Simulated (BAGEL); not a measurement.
# HF/def2-SVP (density fitting with qzvpp-jkfit) run of C3H4O2 (glycidaldehyde)

What is the vertical singlet–triplet gap of C3H4O2 (glycidaldehyde) at HF/def2-SVP (density fitting with qzvpp-jkfit)? 

The results are computed with BAGEL 1.2.2.

1 further run of the same task is left out (set aside as unsound or not needed).

## 1. The structure to begin with

The species is C3H4O2 (9 atoms), meant as a singlet with charge 0. SMILES: `O=CC1CO1`. The coordinates come from a PBE0-D4/def2-TZVP relaxation. This is one conformer, not always the lowest.

Bond lengths: O1–C2 1.199 Å, C2–C3 1.484 Å, C3–C4 1.469 Å, C3–O5 1.420 Å, C4–O5 1.405 Å, C2–H6 1.112 Å, C3–H7 1.087 Å, C4–H8 1.087 Å, C4–H9 1.088 Å. Some angles: O1–C2–C3 123.9°, C2–C3–C4 117.9°, C2–C3–O5 114.9°, C4–C3–O5 58.2°, C3–C4–O5 59.2°, C3–O5–C4 62.7°, O1–C2–H6 122.4°, C3–C2–H6 113.8°, C2–C3–H7 116.5°, C4–C3–H7 119.7°.

## 2. A single-point energy at HF/def2-SVP (density fitting with qzvpp-jkfit)

job.json

```json
{ "bagel": [

{
  "title": "molecule",
  "basis": "svp",
  "df_basis": "qzvpp-jkfit",
  "angstrom": true,
  "geometry": [
    { "atom": "O", "xyz": [      -0.275200,       2.194600,       0.915000 ] },
    { "atom": "C", "xyz": [      -0.221900,       1.329300,       0.086900 ] },
    { "atom": "C", "xyz": [       0.483200,       0.038200,       0.283900 ] },
    { "atom": "C", "xyz": [      -0.166100,      -1.182400,      -0.212400 ] },
    { "atom": "O", "xyz": [       0.904900,      -0.601000,      -0.911800 ] },
    { "atom": "H", "xyz": [      -0.710500,       1.425900,      -0.907200 ] },
    { "atom": "H", "xyz": [       1.162500,      -0.019400,       1.130100 ] },
    { "atom": "H", "xyz": [       0.048100,      -2.117900,       0.297100 ] },
    { "atom": "H", "xyz": [      -1.136600,      -1.113700,      -0.698900 ] }
  ]
},

{
  "title": "hf"
},

{
  "title": "print",
  "file": "orbitals.molden",
  "orbitals": true
}

]}
```

On the command line:

```bash
$ BAGEL_NUM_THREADS=1 BAGEL job.json > job.out
```

Log:

```text
* using 1 threads per process

  ===============================================================
  ===============================================================

  *** Geometry ***

  { "atom" : "O", "xyz" : [     -0.520053,      4.147193,      1.729099 ] },
  { "atom" : "C", "xyz" : [     -0.419330,      2.512013,      0.164217 ] },
  { "atom" : "C", "xyz" : [      0.913116,      0.072188,      0.536493 ] },
  { "atom" : "C", "xyz" : [     -0.313884,     -2.234412,     -0.401378 ] },
  { "atom" : "O", "xyz" : [      1.710013,     -1.135725,     -1.723052 ] },
  { "atom" : "H", "xyz" : [     -1.342650,      2.694560,     -1.714360 ] },
  { "atom" : "H", "xyz" : [      2.196807,     -0.036661,      2.135579 ] },
  { "atom" : "H", "xyz" : [      0.090896,     -4.002251,      0.561438 ] },
  { "atom" : "H", "xyz" : [     -2.147863,     -2.104588,     -1.320730 ] },

  Number of auxiliary basis functions:      451

  Since a DF basis is specified, we compute 2- and 3-index integrals:
    o Being stored without compression. Storage requirement is 0.029 GB

  Number of basis functions:       90
  Number of electrons      :       38

    * METHOD: MOLECULE                             0.20

  *** RHF ***

  === Nuclear Repulsion ===
   164.8933544499

      * DIIS with orbital gradients will be used.

  === RHF iteration (svp) ===
      0       -265.17726156          0.01740572           0.06
      1       -265.29544345          0.01330878           0.06
      2       -265.38405185          0.00185040           0.06
      3       -265.38685526          0.00064196           0.06
      4       -265.38715105          0.00021263           0.06
      5       -265.38722372          0.00011526           0.06
      6       -265.38724093          0.00005167           0.06
      7       -265.38724551          0.00001215           0.06
      8       -265.38724564          0.00000620           0.06
      9       -265.38724566          0.00000234           0.06
     10       -265.38724567          0.00000082           0.06
     11       -265.38724567          0.00000039           0.06
     12       -265.38724567          0.00000024           0.06
     13       -265.38724567          0.00000014           0.06
     14       -265.38724567          0.00000005           0.06
     15       -265.38724567          0.00000003           0.06
     16       -265.38724567          0.00000001           0.06
     17       -265.38724567          0.00000001           0.06
    * SCF iteration converged.

    * Permanent dipole moment:
           (    0.454958,     0.993328,     0.042620) a.u.

    * METHOD: HF                                   1.29

    * METHOD: PRINT                                0.01

  ===============================================================
```

Wall time 1.7 s (1 thread of Arm Neoverse V2, shared host); peak memory 0.12 GiB.

## 3. The triplet at the same level

calc.json

```json
{ "bagel": [

{
  "title": "molecule",
  "basis": "svp",
  "df_basis": "qzvpp-jkfit",
  "angstrom": true,
  "geometry": [
    { "atom": "O", "xyz": [   -0.275200,    2.194600,    0.915000 ] },
    { "atom": "C", "xyz": [   -0.221900,    1.329300,    0.086900 ] },
    { "atom": "C", "xyz": [    0.483200,    0.038200,    0.283900 ] },
    { "atom": "C", "xyz": [   -0.166100,   -1.182400,   -0.212400 ] },
    { "atom": "O", "xyz": [    0.904900,   -0.601000,   -0.911800 ] },
    { "atom": "H", "xyz": [   -0.710500,    1.425900,   -0.907200 ] },
    { "atom": "H", "xyz": [    1.162500,   -0.019400,    1.130100 ] },
    { "atom": "H", "xyz": [    0.048100,   -2.117900,    0.297100 ] },
    { "atom": "H", "xyz": [   -1.136600,   -1.113700,   -0.698900 ] }
  ]
},
{ "title": "uhf", "nopen": 2 },
{ "title": "print", "file": "orbitals.molden", "orbitals": true }

]}
```

On the command line:

```bash
$ BAGEL_NUM_THREADS=1 BAGEL calc.json > calc.out
```

Log:

```text
* using 1 threads per process

  ===============================================================
  ===============================================================

  *** Geometry ***

  { "atom" : "O", "xyz" : [     -0.520053,      4.147193,      1.729099 ] },
  { "atom" : "C", "xyz" : [     -0.419330,      2.512013,      0.164217 ] },
  { "atom" : "C", "xyz" : [      0.913116,      0.072188,      0.536493 ] },
  { "atom" : "C", "xyz" : [     -0.313884,     -2.234412,     -0.401378 ] },
  { "atom" : "O", "xyz" : [      1.710013,     -1.135725,     -1.723052 ] },
  { "atom" : "H", "xyz" : [     -1.342650,      2.694560,     -1.714360 ] },
  { "atom" : "H", "xyz" : [      2.196807,     -0.036661,      2.135579 ] },
  { "atom" : "H", "xyz" : [      0.090896,     -4.002251,      0.561438 ] },
  { "atom" : "H", "xyz" : [     -2.147863,     -2.104588,     -1.320730 ] },

  Number of auxiliary basis functions:      451

  Since a DF basis is specified, we compute 2- and 3-index integrals:
    o Being stored without compression. Storage requirement is 0.029 GB

  Number of basis functions:       90
  Number of electrons      :       38

    * METHOD: MOLECULE                             0.19

  *** Open-shell HF ***

  === Nuclear Repulsion ===
   164.8933544499

      * DIIS with orbital gradients will be used.

  === UHF iteration (svp) ===
      0       -264.99311660          0.03151536           0.12
      1       -265.14762530          0.02457482           0.12
      2       -265.20883664          0.01706545           0.12
      3       -265.26086098          0.00347506           0.12
      4       -265.27295169          0.00201688           0.12
      5       -265.27806161          0.00082186           0.12
      6       -265.27875251          0.00023762           0.12
      7       -265.27885254          0.00012292           0.12
      8       -265.27887739          0.00007064           0.12
      9       -265.27889265          0.00002918           0.12
     10       -265.27889487          0.00001489           0.12
     11       -265.27889537          0.00000768           0.12
     12       -265.27889548          0.00000451           0.12
     13       -265.27889552          0.00000296           0.12
     14       -265.27889555          0.00000153           0.12
     15       -265.27889555          0.00000067           0.12
     16       -265.27889555          0.00000037           0.12
     17       -265.27889555          0.00000027           0.12
     18       -265.27889555          0.00000020           0.12
     19       -265.27889555          0.00000015           0.12
     20       -265.27889555          0.00000011           0.12
     21       -265.27889555          0.00000009           0.12
     22       -265.27889555          0.00000006           0.12
     23       -265.27889555          0.00000003           0.12
     24       -265.27889555          0.00000001           0.12
     25       -265.27889555          0.00000001           0.12
    * SCF iteration converged.

    * S^2 (UHF) is 2.0194

    * Permanent dipole moment:
           (    0.541346,     0.317519,    -0.371388) a.u.

    * METHOD: UHF                                  3.31

    * METHOD: PRINT                                0.01

  ===============================================================
```

It took 3.9 s on 1 thread of Arm Neoverse V2, shared host; peak memory 0.12 GiB.

## 4. Outcome

Level: HF/def2-SVP (density fitting with qzvpp-jkfit).

| quantity | value |
| --- | --- |
| singlet: total energy | -265.38725 Eh |
| singlet: dipole moment | 2.78 D |
| singlet: HOMO energy | -11.91 eV |
| singlet: LUMO energy | 3.30 eV |
| singlet: HOMO–LUMO gap | 15.21 eV |
| triplet: total energy | -265.27890 Eh |
| triplet: dipole moment | 1.85 D |
| triplet: ⟨S²⟩ | 2.019 |
| vertical energy of the triplet above the singlet | 2.948 eV |

In words: At this shape the triplet lies 2.95 eV (284 kJ/mol) above the singlet.
